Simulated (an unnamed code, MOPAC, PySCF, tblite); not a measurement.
Bond stretch in FLi, triplet (an excited spin state: the ground state is a singlet).

Computed with: PM3, unrestricted, heats of formation (MOPAC); UKS-B3LYP/6-31G* = PySCF 2.14.0 with unrestricted B3LYP/6-31G*, spherical d; GFN2-xTB, 300 K electronic temperature (tblite); FCI = full CI/cc-pVDZ, frozen core run with the unnamed code.

Energies relative to the lowest point of each curve between 2.01 and 2.99 Å, where full CI is lowest, in kJ/mol; the last columns give the difference from FCI:

```
R / Å    PM3  UKS-B3LYP/6-31G*  GFN2-xTB    FCI  PM3 − FCI  UKS-B3LYP/6-31G* − FCI  GFN2-xTB − FCI
-----  -----  ----------------  --------  -----  ---------  ----------------------  --------------
1.33   177.0             225.3     150.4  257.4      -80.4                   -32.1          -107.0
1.44    93.5             121.7      85.9  145.3      -51.9                   -23.6           -59.4
1.53    51.7              72.0      54.8   90.0      -38.3                   -17.9           -35.2
1.62    27.9              42.0      35.5   55.0      -27.1                   -13.0           -19.4
1.68    18.9              29.0      26.9   39.2      -20.3                   -10.3           -12.3
1.77     9.8              16.2      18.1   23.3      -13.5                    -7.1            -5.1
1.81     6.2              12.3      15.3   18.3      -12.1                    -6.0            -3.0
1.86     3.0               8.6      12.6   13.4      -10.4                    -4.9            -0.9
1.91     1.1               5.8      10.4    9.8       -8.6                    -3.9             0.6
2.01     0.0               2.4       7.2    5.0       -5.0                    -2.6             2.3
2.10     1.1               0.8       5.3    2.5       -1.4                    -1.7             2.8
2.19     3.3               0.1       3.8    1.1        2.1                    -1.1             2.7
2.33     7.6               0.0       2.0    0.2        7.4                    -0.2             1.8
2.49    12.5               0.7       0.6    0.0       12.5                     0.7             0.6
2.69    17.4               2.2       0.0    0.2       17.2                     2.0            -0.2
2.99    21.6               4.7       0.3    0.8       20.8                     3.9            -0.5
3.26    22.4               6.8       1.1    1.4       21.0                     5.4            -0.3
3.63    20.8               8.9       2.3    2.2       18.6                     6.7             0.2
4.05    17.9              10.2       3.6      —          —                       —               —
4.65    14.3              11.1       4.9      —          —                       —               —
5.38    12.0              12.1       5.8      —          —                       —               —
6.27    10.8              13.2       6.1      —          —                       —               —
```

PM3 is furthest from FCI at 1.33 (-80.4 kJ/mol, below); its mean absolute difference over the points is 20.5 kJ/mol.

UKS-B3LYP/6-31G* is furthest from FCI at 1.33 (-32.1 kJ/mol, below); its mean absolute difference over the points is 8.0 kJ/mol.

GFN2-xTB is furthest from FCI at 1.33 (-107.0 kJ/mol, below); its mean absolute difference over the points is 14.1 kJ/mol.

Dashes: the full CI run reached its time limit with these points unfinished, which is no failure of the method.
